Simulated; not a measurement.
A made-up structure of C$_{3}$H$_{4}$N (charge -1), closed shell:

C1  (-1.324, -0.074, 0.737)
N2  (-0.580, 0.999, 0.937)
C3  (0.506, 0.574, 0.044)
C4  (-0.287, -0.704, -0.250)
H5  (-2.086, -0.316, 1.433)
H6  (1.481, 0.441, 0.545)
H7  (-0.640, -0.837, -1.282)
H8  (0.164, -1.650, 0.080)
(Å)

It is relaxed with PBE-D4/def2-SVPD and then PBE0-D4/def2-TZVPD. Atoms count as bonded within 1.22 times the sum of their covalent radii (H–H: 0.88 Å). The end point is not checked to be a true minimum.

(1) Does its bonding change? (Judge from chemistry; the calculation decides.)

## Answers

(1) The calculation gives: No: no bond forms or breaks.

Where it ends: The first stage lowers the energy by 0.54 eV in 10 steps. It ends as C₃H₄N ([CH]1[CH2][CH][N]1), total charge -1:
```xyz
8
angstrom
C -1.2076 -0.2064 0.9431
N -0.4292 0.8964 1.1223
C 0.4619 0.5218 0.1632
C -0.3032 -0.7548 -0.1500
H -2.3013 -0.1782 0.9853
H 1.5418 0.6738 0.2600
H -0.7525 -0.8252 -1.1517
H 0.2232 -1.6946 0.0734
```

Labels in which every atom is bracketed show which atoms are joined, not bond orders.

For scale, one of the runs: PBE0-D4/def2-TZVPD relaxation, 184 basis functions, launched by `dft run in.yaml --threads 2 --pin off --events-out ev --progress --plain --max-ram 4352MiB`. The run took about 30 s on 2 CPU threads of an Arm Neoverse V1 (shared host).
